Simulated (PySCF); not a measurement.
# Vertical excitation energies

Compound: C3H5ClO.
SMILES with atom numbers: `[CH2:1]=[C:2]([Cl:3])[O:4][CH3:5]` (hydrogens: H6, H7 on C1; H8, H9, H10 on C5)

Method: TDDFT wB97X-D/def2-SVPD, vertical, gas phase, core orbitals frozen in the response in PySCF 2.14.0, density-fitted response routines. One conformer (not necessarily the lowest) at the PBE0-D3(BJ)/def2-SVP geometry, without solvent, vibrations or thermal averaging. Torsions of this conformer, `[CH2:1]=[C:2]([Cl:3])[O:4][CH3:5]`: C1–C2–O4–C5 133°.

Problem. List the vertical singlet excitations with oscillator strengths and describe the spectrum.

Solution. 

| state | E (eV) | E (hartree) | f | \|μ\| (D) | main configurations (H = HOMO, L = LUMO) |
| --- | --- | --- | --- | --- | --- |
| S1 | 6.43 | 0.2362 | 0.045 | 1.37 | H→L (32%), H→L+1 (28%), H→L+2 (25%) |
| S2 | 6.75 | 0.2480 | 0.293 | 3.38 | H→L (62%), H→L+1 (22%) |
| S3 | 7.13 | 0.2622 | 0.027 | 1.00 | H→L+2 (47%), H→L+1 (31%), H→L+3 (16%) |
| S4 | 7.66 | 0.2815 | 0.014 | 0.70 | H-1→L (91%) |
| S5 | 7.95 | 0.2921 | 0.0022 | 0.27 | H-2→L (90%) |
| S6 | 8.12 | 0.2983 | 0.0035 | 0.34 | H→L+3 (74%) |
| S7 | 8.30 | 0.3049 | 0.013 | 0.64 | H-2→L+1 (44%), H-2→L+2 (20%), H-1→L+1 (14%) |
| S8 | 8.35 | 0.3069 | 0.026 | 0.91 | H→L+4 (22%), H-1→L+1 (20%), H-2→L+1 (18%) |
| S9 | 8.49 | 0.3121 | 0.027 | 0.92 | H→L+4 (35%), H-1→L+1 (14%), H→L+5 (10%) |
| S10 | 8.58 | 0.3153 | 0.013 | 0.62 | H→L+5 (51%), H-1→L+2 (16%) |

Triplets (Tamm–Dancoff): T1 4.21 eV, H→L (83%), H→L+1 (9%); T2 6.08 eV, H→L+1 (46%), H→L+2 (28%); T3 7.08 eV, H→L+2 (48%), H→L+1 (22%), H→L+3 (18%); T4 7.41 eV, H-1→L (82%).

The lowest singlet comes at 193 nm (620 kJ/mol) in the vacuum ultraviolet; it is of moderate strength; its leading configuration is HOMO→LUMO (32%). The strongest level in the table is S2 at 6.75 eV (184 nm, f = 0.293). Löwdin shares by element: HOMO carbon 59% or more, chlorine 16%, oxygen 15%; LUMO carbon 57% or more, chlorine 14%, oxygen 9% (atoms not listed hold the other 20%). Orbital energies (eV): HOMO-3 -11.95, HOMO-2 -11.12, HOMO-1 -10.82, HOMO -8.95, LUMO 1.78, LUMO+1 2.23, LUMO+2 2.60. Of the 10 states listed, 8 reach f = 0.01 and none stays under 0.0005. Weighted by f, the mean energy of these states is 7.07 eV. No computed singlet lies in the visible range (380 to 750 nm); the lowest, at 193 nm, stands 3.16 eV above its violet end (3.26 eV). The vertical ionisation energy (ΔSCF) is 9.27 eV, 0.69 eV above S10. Only the lowest 10 singlets were computed, as vertical energies without vibronic structure.

Cost: the TDDFT wB97X-D/def2-SVPD run behind this (10 atoms in its input) took 52 s on one thread (processor not recorded).
